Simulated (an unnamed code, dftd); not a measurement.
Reaction: C2H6O (ethanol, SMILES CCO) → C2H5O (SMILES C[CH]O, doublet) + H (doublet) (the C-H bond breaks)
Each species at its own B3LYP-D3(BJ)/def2-TZVP minimum (unnamed code), one conformer.

Wanted: bond dissociation energy (0 K, harmonic B3LYP-D3(BJ) zero-point energies), in kJ/mol. Radicals and triplets start from unrestricted determinants; spin-orbit coupling is neglected. Correlated methods leave the cores frozen. Rows without X2C or -DK are non-relativistic. CBS(X,Y): correlation extrapolated as X^-3, Hartree-Fock from the larger set. A bracket is a step between two methods taken in the basis named. Functionals run without relativity, which enters their misses. Double hybrids freeze cores in their MP2 part. 'core' is core correlation in cc-pwCVTZ, 'X2C' scalar relativity in cc-pVTZ-DK, both at CCSD(T). Where a partner has so few electrons that a lower coupled-cluster level is exact, that level stands in.

| level | program | bond dissociation energy (kJ/mol) | difference against the last row |
|---|---|---|---|
| r2SCANh/def2-TZVPD | unnamed code | 363.5 | -28.1 |
| B2GP-PLYP-D4/def2-TZVPD | unnamed code + dftd4 | 378.3 | -13.3 |
| B2GP-PLYP/def2-TZVPD | unnamed code | 377.8 | -13.8 |
| CCSD(T)/cc-pVTZ | unnamed code | 386.6 | -5.0 |
| CCSDT(Q)/cc-pVDZ | unnamed code | 370.9 | -20.7 |
| CCSD(T)/CBS(cc-pVTZ,cc-pVQZ) + [CCSDT(Q) - CCSD(T)]/cc-pVDZ + core + X2C | unnamed code | 391.6 | 0.0 |
